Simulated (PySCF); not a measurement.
Gas-phase reaction: 3 C4H8 (1-butene) + 4 CH3OH → 2 CH3COOH + 4 C3H8

Method: PySCF energies plus ideal-gas RRHO corrections (1 bar). 'Table' is the NASA 1993 thermochemical table (part measured, part estimated). S°(298 K) at PBE0/def2-TZVP differs from the NASA 1993 table for C4H8 (1-butene) (-15 J/mol/K); whether the harmonic model or the table's entry is off was not settled. † marks an energy on the PBE0/def2-TZVP geometry and frequencies; other levels use their own. MP2 and CCSD(T) freeze the core. All species are closed-shell singlets. B3LYP is the form with VWN-RPA correlation. For this reaction the table lies outside the span of B3LYP, M06-2X, MP2, PBE0, r2SCAN, ωB97M-V, ωB97X-V in their largest bases here; which side is off was not settled. MP2 isn't extrapolated to the basis-set limit; its ΔH°(298 K) is -588.2 kJ in def2-SVP and -508.8 kJ in def2-TZVPP. CCSD(T) isn't extrapolated to the basis-set limit. The harmonic model lacks anharmonicity and excited electronic states, which grow with temperature; levels with a mode under 35 cm⁻¹ are left out. Internal rotation in C4H8 (1-butene), CH3OH, CH3COOH, C3H8 is treated as a harmonic vibration of one conformer, which makes the entropy rough.

```csv
level,"ΔH°(298 K), kJ",minus table,"ΔG°(1600 K), kJ"
table,-477.8,-,-120.8
B3LYP/def2-TZVP†,-491.0,-13.2,-203.6
BLYP/def2-TZVP†,-479.1,-1.3,-191.8
CCSD(T)/def2-SVP†,-555.7,-77.9,-268.4
MP2/def2-TZVPP†,-508.8,-31.0,-221.4
PBE0/def2-SVP†,-583.9,-106.1,-296.5
PBE0/def2-TZVP,-529.1,-51.3,-241.7
LDA/def2-TZVP†,-568.0,-90.2,-280.6
```
